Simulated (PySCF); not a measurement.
**Telling isomers of C₉H₁₀N₂ apart by NMR**

PySCF calculation with PBE0-D3(BJ)/def2-SVP structure, B3LYP/pcJ-1 coupling constants (spin–dipole term left out of most H,H and C,H couplings) and NMR shieldings at PBE0/pcSseg-1/GIAO; no relativistic terms, no solvent, one computed conformer, averaged over atoms made equivalent by symmetry, fast rotation or ring inversion.

Referencing at the same level of theory: TMS for 1H, 13C. Multiplet labels drop J under 1 Hz and among equivalent protons, and merge close values. Unscaled 3J(H,H) run several per cent high. Shifts are as computed. Against solution values, carbons near 30 ppm lie about +2 ppm off and those near 130 ppm about +5 ppm (rms about the fit 1.9 ppm; single classes can miss by 10 ppm). Of 1328 compounds with measured shifts, 309 miss one by over three times the rms of a fit or turn the order of signals round; such compounds aren't used in these exercises. Signals without a measured value on file couldn't be tested in this way; 1H shifts scatter by 0.2 ppm about their fit, and single ones miss by 0.5 ppm.

(1) Tabulate the signals of `CCn1ncc2ccccc21`, `CN(C)c1ccc(C#N)cc1` and their relative energies.

(2) What is the quickest way to tell CCn1ncc2ccccc21 from CN(C)c1ccc(C#N)cc1?

Answers

(1) 
```json
{"SMILES": "CCn1ncc2ccccc21", "carbon types": "2×C 5×CH 1×CH2 1×CH3", "δC": "141.8, 135.8, 130.5, 129.4, 126.8, 125.4, 112.3, 45.4, 16.4", "δH": "7.91 (d, 1H), 7.84 (dd, 1H), 7.46 (m, 1H), 7.44 (m, 1H), 7.30 (m, 1H), 4.31 (q, 2H), 1.34 (t, 3H)", "E rel. (kcal/mol)": "0.0"}
{"SMILES": "CN(C)c1ccc(C#N)cc1", "carbon types": "3×C 4×CH 2×CH3", "δC": "152.6, 140.5, 125.1, 113.8, 103.7, 41.3", "δH": "7.58 (d, 2H), 6.43 (d, 2H), 2.97 (s, 6H)", "E rel. (kcal/mol)": "12.4"}
```

Energies are electronic energies at PBE0/pcSseg-1 on these geometries, without zero-point or thermal terms, each for the one conformer computed, which needn't be the lowest.

(2) Count the carbon signals: 9 against 6. The first has an sp3 CH2 bonded to N at 45.4 ppm, the second a substituted aromatic carbon (C) at 103.7 ppm. Their most deshielded carbons lie at 141.8 and 152.6 ppm.

Wall time of the runs with 21 atoms in the input: PBE0/pcSseg-1 NMR shielding (2 runs), 17 to 33 s each; B3LYP/pcJ-1 indirect spin-spin coupling (2 runs), 47 to 86 s each. They ran on 2 threads of AMD EPYC 9R45 or Intel Xeon Platinum 8488C. Each time covers all that its run computed. The hosts were shared, so the times are rough.
